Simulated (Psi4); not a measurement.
# UPBE/def2-SVPD run of AlNH3O (SMILES [NH2][Al][OH]), part 2 of 2

Psi4 1.11. Earlier steps stand in the parts before.

## (3) The distorted shape: the energy at UPBE/def2-SVPD

Contents of alh3no.py:

```python
import psi4

psi4.set_memory('2200 MB')
psi4.set_num_threads(1)
psi4.set_output_file('psi4.out', False)

mol = psi4.geometry("""
0 2
N     -0.547271    -0.256905    -0.252015
Al     0.971829     0.104195     0.579485
O      1.570729    -1.115605     1.609985
H     -1.057671    -1.120705    -0.148415
H     -1.394700     0.861600    -1.396800
H      2.382329    -1.022205     2.105585
units angstrom
symmetry c1
no_reorient
no_com
""")

options = {'reference': 'uks', 'puream': True, 'e_convergence': 1e-09, 'd_convergence': 1e-08, 'scf_type': 'pk', 'dft_radial_points': 99, 'dft_spherical_points': 590, 'maxiter': 100}
psi4.set_options(options)

e_tot = psi4.energy('pbe/def2-SVPD', molecule=mol)
print('E =', round(e_tot, 9))
```

Run with:

```
$ python alh3no.py
```

psi4.out:

```text
Psi4 1.11 release

   => Loading Basis Set <=

    Name: DEF2-SVPD
    Role: ORBITAL
    Keyword: BASIS

         ---------------------------------------------------------
                                   SCF
                              UKS Reference
                        1 Threads,   2098 MiB Core
         ---------------------------------------------------------

  ==> Geometry <==

    Molecular point group: c1
    Full point group: C1

    Geometry (in Angstrom), charge = 0, multiplicity = 2:

       Center              X                  Y                   Z               Mass
    ------------   -----------------  -----------------  -----------------  -----------------
         N           -0.547271000000    -0.256905000000    -0.252015000000    14.003074004430
         AL           0.971829000000     0.104195000000     0.579485000000    26.981538530000
         O            1.570729000000    -1.115605000000     1.609985000000    15.994914619570
         H           -1.057671000000    -1.120705000000    -0.148415000000     1.007825032230
         H           -1.394700000000     0.861600000000    -1.396800000000     1.007825032230
         H            2.382329000000    -1.022205000000     2.105585000000     1.007825032230

  Running in c1 symmetry.

  Rotational constants: A =      1.18570  B =      0.11563  C =      0.10536 [cm^-1]
  Rotational constants: A =  35546.24508  B =   3466.41396  C =   3158.66107 [MHz]
  Nuclear repulsion =   91.203824957867155

  Charge       = 0
  Multiplicity = 2
  Electrons    = 31
  Nalpha       = 16
  Nbeta        = 15

  ==> Algorithm <==

  SCF Algorithm Type is PK.
  DIIS enabled.
  MOM disabled.
  Fractional occupation disabled.
  Guess Type is SAD.
  Energy threshold   = 1.00e-09
  Density threshold  = 1.00e-08
  Integral threshold = 1.00e-12

  ==> Primary Basis <==

  Basis Set: DEF2-SVPD
    Blend: DEF2-SVPD
    Number of shells: 39
    Number of basis functions: 91
    Number of Cartesian functions: 97
    Spherical Harmonics?: true
    Max angular momentum: 2

  ==> DFT Potential <==

   => LibXC <=

    Version 7.1.2

   => Composite Functional: PBE <=

    PBE GGA Exchange-Correlation Functional

    Deriv               =              1
    GGA                 =           TRUE
    Meta                =          FALSE

    Exchange Hybrid     =          FALSE
    MP2 Hybrid          =          FALSE

   => Exchange Functionals <=

    1.0000     XC_GGA_X_PBE

   => Correlation Functionals <=

    1.0000     XC_GGA_C_PBE

   => LibXC Density Thresholds  <==

    XC_GGA_C_PBE:  1.00E-12
    XC_GGA_X_PBE:  1.00E-15

   => Molecular Quadrature <=

    Radial Scheme          =       TREUTLER
    Pruning Scheme         =           NONE
    Nuclear Scheme         =       TREUTLER

    Blocking Scheme        =         OCTREE
    BS radius alpha        =              1
    Pruning alpha          =              1
    Radial Points          =             99
    Spherical Points       =            590
    Total Points           =         338502
    Total Blocks           =           2515
    Max Points             =            256
    Max Functions          =             90
    Weights Tolerance      =       1.00E-15

  ==> Integral Setup <==

  Using in-core PK algorithm.
   Calculation information:
      Number of atoms:                   6
      Number of AO shells:              39
      Number of primitives:             67
      Number of atomic orbitals:        97
      Number of basis functions:        91

      Integral cutoff                 1.00e-12
      Number of threads:                 1

  Performing in-core PK
  Using 17526782 doubles for integral storage.
  We computed 289983 shell quartets total.
  Whereas there are 304590 unique shell quartets.

  ==> DiskJK: Disk-Based J/K Matrices <==

    J tasked:                  Yes
    K tasked:                   No
    wK tasked:                  No
    Memory [MiB]:              804
    Schwarz Cutoff:          1E-12

  Cached 100.0% of DFT collocation blocks in 0.751 [GiB].

  Minimum eigenvalue in the overlap matrix is 3.2154396627E-04.
  Reciprocal condition number of the overlap matrix is 4.8304358350E-05.
    Using symmetric orthogonalization.

  ==> Pre-Iterations <==

  SCF Guess: Superposition of Atomic Densities via on-the-fly atomic UHF (no occupation information).

   -------------------------
    Irrep   Nso     Nmo
   -------------------------
     A         91      91
   -------------------------
    Total      91      91
   -------------------------

  ==> Iterations <==

                        Total Energy        Delta E     RMS |[F,P]|

   @UKS iter SAD:  -373.02322195651271   -3.73023e+02   0.00000e+00
   @UKS iter   1:  -372.82638231009082    1.96840e-01   1.44668e-02 DIIS/ADIIS
   @UKS iter   2:  -365.70102093052327    7.12536e+00   3.36821e-02 DIIS/ADIIS
   @UKS iter   3:  -373.46182371593926   -7.76080e+00   6.58530e-03 DIIS/ADIIS
   @UKS iter   4:  -373.31326047503353    1.48563e-01   9.09439e-03 DIIS/ADIIS
   @UKS iter   5:  -373.66923884249707   -3.55978e-01   1.21893e-03 DIIS/ADIIS
   @UKS iter   6:  -373.66461669240448    4.62215e-03   1.16603e-03 DIIS/ADIIS
   @UKS iter   7:  -373.67873905036299   -1.41224e-02   3.29690e-04 DIIS/ADIIS
   @UKS iter   8:  -373.67957720398260   -8.38154e-04   1.54149e-04 DIIS/ADIIS
   @UKS iter   9:  -373.67969952293868   -1.22319e-04   1.48523e-05 DIIS
   @UKS iter  10:  -373.67970148822366   -1.96528e-06   1.18492e-05 DIIS
   @UKS iter  11:  -373.67970414852579   -2.66030e-06   4.73812e-06 DIIS
   @UKS iter  12:  -373.67970575483889   -1.60631e-06   2.40677e-06 DIIS
   @UKS iter  13:  -373.67970646999203   -7.15153e-07   7.87361e-07 DIIS
   @UKS iter  14:  -373.67970648262940   -1.26374e-08   2.57388e-07 DIIS
   @UKS iter  15:  -373.67970648337854   -7.49139e-10   4.02813e-08 DIIS
   @UKS iter  16:  -373.67970648340543   -2.68869e-11   6.66714e-09 DIIS
  Energy and wave function converged.

  ==> Post-Iterations <==

   Electrons on quadrature grid:
      Nalpha   =   15.9999997325 ; deviation = -2.675e-07
      Nbeta    =   14.9999997389 ; deviation = -2.611e-07
      Ntotal   =   30.9999994715 ; deviation = -5.285e-07

   @Spin Contamination Metric:   4.864993373E-03
   @S^2 Expected:                7.500000000E-01
   @S^2 Observed:                7.548649934E-01
   @S   Expected:                5.000000000E-01
   @S   Observed:                5.000000000E-01

    Orbital Energies [Eh]
    ---------------------

    Alpha Occupied:

       1A    -55.393161     2A    -18.756668     3A    -14.002089
       4A     -3.943921     5A     -2.551806     6A     -2.550975
       7A     -2.546536     8A     -0.881961     9A     -0.703021
      10A     -0.455144    11A     -0.390228    12A     -0.315268
      13A     -0.308088    14A     -0.283891    15A     -0.216359
      16A     -0.178725

    Alpha Virtual:

      17A     -0.145930    18A     -0.043166    19A     -0.012180
      20A      0.015756    21A      0.033330    22A      0.054464
      23A      0.061219    24A      0.085297    25A      0.095460
      26A      0.096508    27A      0.126657    28A      0.129265
      29A      0.136961    30A      0.160087    31A      0.172587
      32A      0.197005    33A      0.204508    34A      0.224747
      35A      0.230627    36A      0.245131    37A      0.255952
      38A      0.276177    39A      0.307366    40A      0.321745
      41A      0.329473    42A      0.347177    43A      0.364773
      44A      0.382719    45A      0.392603    46A      0.393646
      47A      0.410884    48A      0.442162    49A      0.483249
      50A      0.505939    51A      0.532950    52A      0.544343
      53A      0.581143    54A      0.619495    55A      0.638800
      56A      0.660066    57A      0.711043    58A      0.749490
      59A      0.787864    60A      0.791570    61A      0.839217
      62A      0.928481    63A      0.960534    64A      1.009370
      65A      1.035487    66A      1.140386    67A      1.151057
      68A      1.252529    69A      1.311951    70A      1.454510
      71A      1.565981    72A      1.593337    73A      1.643394
      74A      1.675680    75A      1.692037    76A      1.726708
      77A      1.900099    78A      1.934004    79A      1.991732
      80A      2.112195    81A      2.246792    82A      2.324932
      83A      2.478625    84A      2.514991    85A      2.666980
      86A      2.734699    87A      2.824188    88A      2.929508
      89A      3.071514    90A      3.284418    91A      3.768872

    Beta Occupied:

       1A    -55.391175     2A    -18.754447     3A    -14.000954
       4A     -3.940602     5A     -2.548565     6A     -2.545929
       7A     -2.543994     8A     -0.877707     9A     -0.702772
      10A     -0.452264    11A     -0.383429    12A     -0.308792
      13A     -0.301277    14A     -0.281416    15A     -0.215001

    Beta Virtual:

      16A     -0.142381    17A     -0.115070    18A     -0.008523
      19A      0.000005    20A      0.031446    21A      0.057241
      22A      0.069287    23A      0.071248    24A      0.096135
      25A      0.106392    26A      0.107941    27A      0.135007
      28A      0.136705    29A      0.152025    30A      0.169072
      31A      0.186141    32A      0.206911    33A      0.218411
      34A      0.231995    35A      0.239701    36A      0.259053
      37A      0.271729    38A      0.281790    39A      0.315032
      40A      0.332881    41A      0.337760    42A      0.355626
      43A      0.369657    44A      0.394047    45A      0.400908
      46A      0.412621    47A      0.425858    48A      0.458136
      49A      0.502729    50A      0.514601    51A      0.550461
      52A      0.550947    53A      0.582594    54A      0.632469
      55A      0.649613    56A      0.665034    57A      0.720930
      58A      0.764228    59A      0.801274    60A      0.801976
      61A      0.855946    62A      0.940326    63A      0.963596
      64A      1.015056    65A      1.040172    66A      1.143908
      67A      1.154946    68A      1.255375    69A      1.317629
      70A      1.460366    71A      1.580712    72A      1.600868
      73A      1.647434    74A      1.681666    75A      1.701442
      76A      1.726958    77A      1.903782    78A      1.941826
      79A      1.998404    80A      2.117285    81A      2.248465
      82A      2.323979    83A      2.478473    84A      2.518897
      85A      2.670462    86A      2.740650    87A      2.830107
      88A      2.930457    89A      3.078268    90A      3.289751
      91A      3.770997

    Final Occupation by Irrep:
              A
    DOCC [    15 ]
    SOCC [     1 ]
    NA   [    16 ]
    NB   [    15 ]

  @UKS Final Energy:  -373.67970648340543

   => Energetics <=

    Nuclear Repulsion Energy =             91.2038249578671554
    One-Electron Energy =                -698.2622330530048202
    Two-Electron Energy =                 268.1943105518977859
    DFT Exchange-Correlation Energy =     -34.8156089401655251
    Empirical Dispersion Energy =           0.0000000000000000
    VV10 Nonlocal Energy =                  0.0000000000000000
    Total Energy =                       -373.6797064834054254

  UHF NO Occupations:
  HONO-2 :   14  A 1.9992107
  HONO-1 :   15  A 1.9985939
  HONO-0 :   16  A 1.0000000
  LUNO+0 :   17  A 0.0014061
  LUNO+1 :   18  A 0.0007893
  LUNO+2 :   19  A 0.0001646
  LUNO+3 :   20  A 0.0000453

Computation Completed

Properties will be evaluated at   0.000000,   0.000000,   0.000000 [a0]

Properties computed using the SCF density matrix

 Multipole Moments:

 ------------------------------------------------------------------------------------
     Multipole            Electronic (a.u.)      Nuclear  (a.u.)        Total (a.u.)
 ------------------------------------------------------------------------------------

 L = 1.  Multiply by 2.5417464519 to convert [e a0] to [Debye]
 Dipole X            :        -40.0898594           40.2486531            0.1587937
 Dipole Y            :         20.4711094          -20.1254887            0.3456207
 Dipole Z            :        -36.3725156           36.3005995           -0.0719161
 Magnitude           :                                                    0.3870931

 ------------------------------------------------------------------------------------

	total time  =         16 seconds =       0.27 minutes
```

On the terminal:

```text
E = -373.679706483
```

Wall time 17 s (1 thread of Intel Xeon 6975P-C (Granite Rapids), shared host); peak memory 1.1 GiB.

## (4) Results

What follows sums up all 2 parts.

At UPBE/def2-SVPD:

| quantity | value |
| --- | --- |
| first shape: total energy | -373.81495 Eh |
| first shape: dipole moment | 0.71 D |
| first shape: HOMO energy (highest over α and β) | -4.72 eV |
| first shape: LUMO energy (lowest over α and β) | -3.11 eV |
| first shape: ⟨S²⟩ | 0.752 |
| first shape: largest force on an atom | 0.943 eV/Å |
| distorted shape: total energy | -373.67971 Eh |
| distorted shape: dipole moment | 0.98 D |
| distorted shape: HOMO energy (highest over α and β) | -4.86 eV |
| distorted shape: LUMO energy (lowest over α and β) | -3.97 eV |
| distorted shape: ⟨S²⟩ | 0.755 |
| energy change with the N1–H5 bond stretched from 1.006 to 1.811 Å | 3.680 eV |

In words: With the N1–H5 bond stretched from 1.006 to 1.811 Å the energy rises by 3.68 eV (85 kcal/mol). The first shape isn't relaxed at this level, so the change isn't measured from a minimum. The largest force (first shape) is 0.94 eV/Å: the shape isn't a stationary point for this species at this level.
